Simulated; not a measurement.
System: bcc W. Method: PBE (PAW).

A relaxed, unreconstructed slab of the (211) face has 12 atoms, two equal faces of 12.414 Å² each and an energy of -124612.5804 eV. A bulk cell of 6 atoms with the same orientation and in-plane k mesh has -62308.9498 eV. Energies are extrapolated to zero smearing.

Numerical settings: plane-wave cutoff 500 eV, 12×20×1 k mesh (along the axes of the cell as run), Fermi–Dirac smearing 0.1 eV, scalar-relativistic PAW data made under PBE.

Worked out: γ = (E_slab − N E_bulk per atom)/2A = [-124612.5804 − 12 × (-62308.9498/6)]/(2 × 12.414) = 0.2142 eV/Å². With 16.022 J/m² per eV/Å² this is 3.43 J/m², or 2.66 eV per surface cell and face.
